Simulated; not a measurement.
A run for the program: R-BHLYP/def2-TZVPPD on C2H6O (SMILES COC). Files ending in .json are basis or fitting sets from the Basis Set Exchange.

Input:
```yaml
crystal:
  periodic: [false, false, false]
  atoms:
    - {symbol: C, position_ang: [-0.19620570, -1.21288763, 3.47893996]}
    - {symbol: O, position_ang: [0.75295559, -0.23132471, 3.12501355]}
    - {symbol: C, position_ang: [0.50805538, 1.00727162, 3.75393453]}
    - {symbol: H, position_ang: [-1.21044792, -0.91038043, 3.18885088]}
    - {symbol: H, position_ang: [-0.18418664, -1.40812431, 4.55936586]}
    - {symbol: H, position_ang: [0.06659434, -2.12633557, 2.94790333]}
    - {symbol: H, position_ang: [-0.47477765, 1.40868051, 3.47599188]}
    - {symbol: H, position_ang: [1.28019947, 1.69932853, 3.42181574]}
    - {symbol: H, position_ang: [0.55270828, 0.91524882, 4.84714893]}
basis:
  gaussian:
    orbitals: def2-TZVPPD.json
hamiltonian:
  xc: {name: BHLYP}
scf: {lower_state_search: off}
```

It printed:

```
WARN dft: RAYON_NUM_THREADS=1 ignored (pool sized by the plan → 1); use --threads N
Functional definition: BHLYP
these checks for a lower state are left out or cut short: stability, starts, cluster_reference, orbital_swaps, neighbouring_geometries, increment
integrals: 0.09 GiB planned
1019 factors; their error is unknown
mean field: 1.05 GiB planned
mean field evaluation 1: about -4214.1872 eV, gradient 4.1e1 eV
mean field evaluation 2: about -4214.7752 eV, gradient 3.9e1 eV
mean field evaluation 4: about -4217.7020 eV, gradient 1.7e0 eV
mean field evaluation 8: about -4217.7082 eV, gradient 2.8e-2 eV
mean field evaluation 16: about -4217.7099 eV, gradient 7.0e-6 eV
mean field -4217.70985360 eV, -154.9979782533 hartree, gradient 7.1e-6 eV, S^2 0.000000; 0 other end points of the search recorded, 0 dependent functions left out
reference -4217.71002038 eV, -154.9979843823 hartree; 13, 13 occupied and 203, 203 virtual orbitals, 1019 factors
Total energy: -4217.71002038 eV, -154.9979843823 hartree
Checks for a lower state left out: stability, starts, cluster_reference, orbital_swaps, neighbouring_geometries, increment
```

Self-consistency was reached.

Cost: around 2.0 core-seconds (rough).
